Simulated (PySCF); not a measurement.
## Property card for `CC[C@H](C)[S-]`

Species: C₄H₉S (charge -1).
Z-matrix (Å and degrees, GFN2-xTB geometry), rows numbered from 1:
```
C 
C   1  1.5273
C   2  1.5306  1  114.69
C   3  1.5270  2  111.98  1   -63.96
S   3  1.8147  2  109.33  1   173.48
H   1  1.0913  2  110.54  3  -174.22
H   1  1.0889  2  111.07  3    65.71
H   1  1.0899  2  110.37  3   -54.42
H   2  1.0936  1  109.14  3   120.75
H   2  1.0940  1  109.72  3  -122.05
H   3  1.1040  2  108.67  1    56.09
H   4  1.0950  3  112.19  2    63.89
H   4  1.0890  3  109.31  2  -175.63
H   4  1.0900  3  109.60  2   -57.37
```

From GFN2-xTB geometry:

```
Point group of the GFN2-xTB geometry                  : C1
Rotational constants A, B, C of the GFN2-xTB geometry : 6.798, 2.363, 1.883 GHz
```

PBE0/pcSseg-1 ground state and GIAO shieldings, non-relativistic (PySCF):

```
HOMO energy                                                 : 0.54 eV
LUMO energy                                                 : 5.20 eV
HOMO–LUMO gap                                               : 4.66 eV
Lowest Hirshfeld atomic charge                              : -0.66 e on S5
Highest Hirshfeld atomic charge                             : +0.02 e on H6/H7/H8
13C chemical shifts (computed TMS as zero) by class         : 46.8 (C2), 45.6 (C3), 30.4 (C4), 16.7 (C1) ppm
1H chemical shifts (computed TMS as zero) by class          : 2.97 (H11), 2.18 (H9), 1.09 (H12/H13/H14), 0.84 (H10), 0.60 (H6/H7/H8) ppm
Isotropic shieldings of nuclei other than C and H, by class : 514 (S5) ppm
Mayer bond orders between heavy atoms                       : C1–C2 1.02, C2–C3 0.98, C3–C4 0.98, C3–S5 1.10
```

Monoisotopic mass of the ion (most abundant isotopes, electron mass counted): 89.0430 u.

The rotational constants make it an asymmetric top with κ = (2B − A − C)/(A − C) = -0.80, nearer the prolate limit (−1). With B = h/(8π²I), that is 505.379 GHz u Å² over I, the principal moments of inertia are 74.3, 213.9 and 268.4 u Å² (most abundant isotopes); the inertial defect Ic − Ia − Ib is -19.8 u Å² (zero for a rigid planar frame, negative otherwise).

Geometry: GFN2-xTB, one conformer, isolated ion. NMR classes are plain means over equivalent atoms (diastereotopic ones count apart unless rotation or inversion swaps them), as if these changed places fast; in this geometry the members of some classes differ. The HOMO energy is positive, so at this level the finite basis confines the outermost electrons. No diffuse functions stand in pcSseg-1, which bears on an anion's orbital energies.

Cost: the PBE0/pcSseg-1 NMR shielding run behind this (14 atoms in its input) took 9.2 s of wall time on one thread (processor not recorded).
